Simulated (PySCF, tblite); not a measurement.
Isomers of [C5H12P]- (charge -1). Method: GFN2-xTB as coded in tblite; computed harmonic values from a numerical Hessian at the method's own geometry, unscaled. The method is semi-empirical: single wavenumbers can be off by several per cent or more. Modes of hydrogen on phosphorus can be 10 to 20 % off. One conformer each.

Electronic energies: PBE0/pcSseg-1 single points on the GFN2-xTB geometries (PySCF, gas phase).

```
         SMILES  electronic energy, lowest = 0 (kcal/mol)
 CCC(C)(C)[PH-]                                       1.2
    C[P-]CC(C)C                                       4.4
 CC(C)(C)C[PH-]                                       0.0
CC[C@H](C)[P-]C                                       3.6
      CCC[P-]CC                                       5.4
```

**Question.** How do GFN2-xTB zero-point energies change the relative energies?

**Answer.** 
| SMILES | ZPE (kcal/mol) | of it from modes above 1550 cm⁻¹ | electronic (kcal/mol) | with ZPE, lowest = 0 (kcal/mol) | lowest mode (cm⁻¹) | rings |
| --- | --- | --- | --- | --- | --- | --- |
| CC(C)(C)C[PH-] | 97.5 | 50.2 | 0.0 | 0.0 | 94 | 0 |
| CCC(C)(C)[PH-] | 97.3 | 50.0 | 1.2 | 1.0 | 108 | 0 |
| CC[C@H](C)[P-]C | 98.0 | 50.5 | 3.6 | 4.1 | 52 | 0 |
| C[P-]CC(C)C | 98.0 | 50.6 | 4.4 | 4.9 | 48 | 0 |
| CCC[P-]CC | 98.3 | 50.4 | 5.4 | 6.1 | 51 | 0 |

The zero-point energies span 1.0 kcal/mol, from `CCC(C)(C)[PH-]` to `CCC[P-]CC`. The order is unchanged.

**Question.** And how do the electronic energies of GFN2-xTB itself compare?

**Answer.** `CC(C)(C)C[PH-]` 0.0; `CCC(C)(C)[PH-]` 3.1; `CC[C@H](C)[P-]C` 10.0; `C[P-]CC(C)C` 8.4; `CCC[P-]CC` 11.2 kcal/mol, lowest = 0. Against the energies above, taken from the same isomer `CC(C)(C)C[PH-]`, the largest difference is 6.4 kcal/mol.

**Question.** What do entropy and thermal enthalpy add at 298.15 K and 1 bar (rigid rotor, harmonic oscillator, one conformer each)?

**Answer.** 
| SMILES | point group | symmetry number | S (cal/(mol K)) | H − H(0) (kcal/mol) | ZPE + H − H(0) − TS (kcal/mol) |
| --- | --- | --- | --- | --- | --- |
| CC(C)(C)C[PH-] | C1 | 1 | 87.8 | 5.96 | 77.3 |
| CCC(C)(C)[PH-] | C1 | 1 | 88.1 | 6.03 | 77.1 |
| CC[C@H](C)[P-]C | C1 | 1 | 91.5 | 6.21 | 76.9 |
| C[P-]CC(C)C | C1 | 1 | 91.8 | 6.19 | 76.9 |
| CCC[P-]CC | Cs | 1 | 93.9 | 6.30 | 76.6 |

Wall time of the runs with 18 atoms in the input, where recorded: PBE0/pcSseg-1 NMR shielding in PySCF (5 runs), 18 to 99 s each. They ran on one thread of Arm Neoverse V1 or Arm Neoverse V2 (where recorded). The times give a sense of scale. Some hosts were shared with other jobs, which can slow a run.
